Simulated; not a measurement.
Pulling on the C1–N2 bond in CH5N (SMILES CN) (multiplicity 1 held, fragments rigid). Energies count from the point at 1.462 Å.
Geometry at that point (charge 0, multiplicity 1):
```xyz
7

C     -0.70006     0.06749     0.07139
N      0.73677    -0.04892    -0.17490
H     -1.23299    -0.63141    -0.57540
H     -1.03026     1.07211    -0.19788
H     -1.01405    -0.12459     1.10674
H      1.06624    -0.97835     0.05639
H      1.25404     0.59974     0.40611
```

Signs of static correlation in cc-pVTZ, with CASSCF(2,2), from runs.

| R (Å) | T1 of restricted CCSD | ⟨S²⟩ of UHF | largest double amplitude of restricted CCSD | weight of the CASSCF reference in MRCISD | CASSCF natural occupations |
|---|---|---|---|---|---|
| 1.170 | 0.008 | 0.000 | 0.025 | 0.907 | 1.99 0.01 |
| 1.316 | 0.007 | 0.000 | 0.020 | 0.905 | 1.99 0.01 |
| 1.462 | 0.007 | 0.000 | 0.021 | 0.904 | 1.98 0.02 |
| 1.609 | 0.008 | 0.000 | 0.028 | 0.903 | 1.97 0.03 |
| 1.755 | 0.009 | 0.000 | 0.046 | 0.902 | 1.95 0.05 |
| 1.974 | 0.012 | 0.180 | 0.049 | 0.901 | 1.90 0.10 |
| 2.194 | 0.017 | ? | 0.134 | 0.901 | 1.81 0.19 |
| 2.559 | 0.030 | 0.932 | 0.304 | 0.902 | 1.57 0.43 |
| 2.925 | 0.043 | 0.992 | 0.461 | 0.903 | 1.34 0.66 |
| 3.364 | 0.049 | 1.011 | ? | 0.903 | 1.17 0.83 |
| 3.949 | 0.048 | 1.016 | 0.707 | 0.903 | 1.07 0.93 |
| 4.680 | 0.043 | 1.017 | 0.766 | 0.903 | 1.02 0.98 |

**Question.** Complete the blanks.

**Answer.** 
- 2.194, ⟨S²⟩ of UHF: 0.673
- 3.364, largest double amplitude of restricted CCSD: 0.600

Doubts at one or more of the structures used: a restricted determinant that unrestricted orbitals would lower (R-CCSD(T)/cc-pVTZ); other coupled-cluster roots lie near (R-CCSD(T)/cc-pVTZ); a spin-contaminated determinant (U-CCSD(T)/cc-pVTZ); T1 above 0.05 (U-CCSD(T)/cc-pVTZ); the program's own flag: other amplitudes (U-CCSD(T)/cc-pVTZ).
